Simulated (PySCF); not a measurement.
Isomers of C3H7NS. Level of theory: PBE0-D3(BJ)/def2-SVP geometry optimisation, gas phase in PySCF. Energies are electronic, without zero-point or thermal terms, for one conformer each. No frequencies were run at this level. Point groups hold within 0.08 Å.

Question: Rank from lowest to highest electronic energy at this level (kcal/mol).
A. `[CH3:1]/[N:2]=[CH:3]/[CH2:4][SH:5]` with N2–C3–C4–S5 115°, C3–C4–S5–H -63°
B. `[CH3:1][NH:2][C:3]([CH3:4])=[S:5]` with C1–N2–C3–C4 179°

Answer: B (0.0), A (21.1).

As drawn, the lower has an N–H bond and a C=S bond, which the higher lacks; the higher has a C=N bond and an S–H bond, which the lower lacks.

| SMILES | E (Eh) | E rel (kcal/mol) | dipole (D) | point group | A, B, C (MHz) |
| --- | --- | --- | --- | --- | --- |
| CNC(C)=S | -570.89217 | 0.0 | 4.51 | near Cs | 5001, 3579, 2143 |
| C/N=C/CS | -570.85860 | 21.1 | 1.27 | C1 | 14197, 1604, 1531 |

How do the relative energies change in single points at PBE0/pcSseg-1 (no added dispersion term) on the same geometries?

```csv
SMILES,PBE0-D3(BJ)/def2-SVP (kcal/mol),PBE0/pcSseg-1 (kcal/mol),shift
CNC(C)=S,0.0,0.0,0.0
C/N=C/CS,21.1,19.2,-1.9
```

Each column counts from its own lowest isomer. The order is unchanged; the largest shift is 1.9 kcal/mol.

Wall time of the runs with 12 atoms in the input: PBE0/pcSseg-1 NMR shielding (2 runs), 11 to 12 s each; PBE0-D3(BJ)/def2-SVP geometry optimisation (2 runs), 26 to 27 s each. They ran on one thread (processor not recorded). Each time covers all that its run computed.
